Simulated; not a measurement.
Molecular dynamics of CH₂F₃

input.yaml

```yaml
crystal:
  periodic: [false, false, false]
  atoms:
    - { symbol: H, position_ang: [-0.936, 0.2184, 0.2445] }
    - { symbol: C, position_ang: [0.3856, -0.0914, -0.1014] }
    - { symbol: F, position_ang: [1.001, -0.6316, 0.947] }
    - { symbol: F, position_ang: [1.0187, 1.0205, -0.4648] }
    - { symbol: F, position_ang: [0.3893, -0.9553, -1.1133] }
    - { symbol: H, position_ang: [-1.8586, 0.4395, 0.4881] }
magnetization:
  spin_polarized: true
  initial_magnetization: 1
basis:
  gaussian: { orbitals: cc-pVDZ }
hamiltonian:
  xc: pbe0
  dispersion: d4
md:
  timestep: 0.5
  n_steps: 150
  ensemble: nve
  temperature: 100.0
  initial_velocities: maxwell_boltzmann
  seed: 989375
```

Run as:

```bash
$ dft run input.yaml --threads 1 --pin off --max-ram 2048MiB --backend cpu --events-out ev --progress --plain --runs-dir out
```

It starts from a rough guess of a transition structure, not a stationary point.

Output, in part (step lines, the closing report, with atoms numbered from 0):

```
md step     0: t =     0.00 fs  T =   100.0 K  F+E_penalty+E_count = -9208.68618940 eV  E_kin = 0.051704 eV  conserved = -9208.63448540 eV  (27 SCF iters)
md step     1: t =     0.50 fs  T =    88.9 K  F+E_penalty+E_count = -9208.68041383 eV  E_kin = 0.045941 eV  conserved = -9208.63447328 eV  (25 SCF iters)
md step     2: t =     1.00 fs  T =    77.4 K  F+E_penalty+E_count = -9208.67447079 eV  E_kin = 0.040013 eV  conserved = -9208.63445824 eV  (26 SCF iters)
md step     3: t =     1.50 fs  T =    66.1 K  F+E_penalty+E_count = -9208.66860268 eV  E_kin = 0.034161 eV  conserved = -9208.63444152 eV  (25 SCF iters)
md step     4: t =     2.00 fs  T =    55.4 K  F+E_penalty+E_count = -9208.66307847 eV  E_kin = 0.028654 eV  conserved = -9208.63442447 eV  (26 SCF iters)
md step     5: t =     2.50 fs  T =    46.0 K  F+E_penalty+E_count = -9208.65817204 eV  E_kin = 0.023764 eV  conserved = -9208.63440838 eV  (26 SCF iters)
md step     6: t =     3.00 fs  T =    38.2 K  F+E_penalty+E_count = -9208.65414144 eV  E_kin = 0.019747 eV  conserved = -9208.63439448 eV  (26 SCF iters)
md step     7: t =     3.50 fs  T =    32.5 K  F+E_penalty+E_count = -9208.65120900 eV  E_kin = 0.016825 eV  conserved = -9208.63438394 eV  (26 SCF iters)
[... lines left out ...]
Total energy: -9209.01965181 eV, -338.4252301063 hartree
Atom 0 at    -0.674968     0.167878     0.245539 Å, force     2.200025    -0.416778    -0.936522 eV/Å
Atom 1 at     0.438969    -0.095340    -0.104182 Å, force    -3.060934     0.921306     0.856436 eV/Å
Atom 2 at     1.056837    -0.634654     0.931157 Å, force     0.564631    -0.316565     0.163714 eV/Å
Atom 3 at     1.082689     1.018153    -0.468671 Å, force    -0.001959    -0.382986    -0.135659 eV/Å
Atom 4 at     0.401894    -0.963778    -1.114831 Å, force     0.296678     0.195242     0.052266 eV/Å
Atom 5 at    -5.251362     0.798550     0.920616 Å, force     0.001559    -0.000219    -0.000235 eV/Å
Dipole moment:    -0.245529     0.052417     0.075840 e Å
```

The steps, from the saved trajectory:

```tsv
time (fs)	T (K)	potential energy less start (eV)	conserved less start (meV/atom)
0.0	100	0.000	0.00
2.5	46	0.028	0.01
5.0	31	0.036	0.02
7.5	67	0.017	0.00
10.0	76	0.013	-0.01
12.5	64	0.019	0.02
15.0	118	-0.009	-0.01
17.5	162	-0.032	0.05
20.0	382	-0.146	-0.01
22.5	401	-0.158	-0.30
25.0	482	-0.199	-0.20
27.5	673	-0.297	-0.16
30.0	431	-0.170	0.15
32.5	878	-0.405	-0.40
35.0	489	-0.199	0.40
37.5	966	-0.452	-0.63
40.0	575	-0.245	0.14
42.5	797	-0.361	-0.08
45.0	820	-0.375	-0.37
47.5	829	-0.379	-0.44
50.0	722	-0.322	-0.04
52.5	562	-0.238	0.13
55.0	993	-0.466	-0.66
57.5	584	-0.248	0.33
60.0	956	-0.445	-0.38
62.5	505	-0.208	0.19
65.0	915	-0.424	-0.36
67.5	551	-0.231	0.33
70.0	993	-0.465	-0.66
72.5	597	-0.256	0.12
75.0	744	-0.333	-0.05
```

The run went to its last step. The conserved energy stayed within 0.67 meV per atom of its start (net change -0.05 meV per atom), so the integration is sound. The system heated up, since it started high on the potential surface and ran downhill. A run of 0.075 ps of so small a system gives no equilibrium averages.

The step under study would form H1–H6 and break H1–C2. These pairs go: H1–H6 0.98 → 4.67 Å, H1–C2 1.40 → 1.20 Å. In the last frame they stand as before the step (other bonds may differ from the relaxed reactants and products). It ends as CHF3 + H. Pairs count as bonded within 1.25 times the sum of covalent radii (0.12 Å more for H–H).

Last frame:

```xyz
6
Properties=species:S:1:pos:R:3
H -0.675 0.168 0.245
C 0.439 -0.095 -0.104
F 1.057 -0.635 0.931
F 1.083 1.018 -0.469
F 0.402 -0.964 -1.115
H -5.251 0.799 0.921
```

Run time: 14 min on 1 thread of AMD EPYC (Zen 3), on a shared host, peak memory 0.16 GiB.
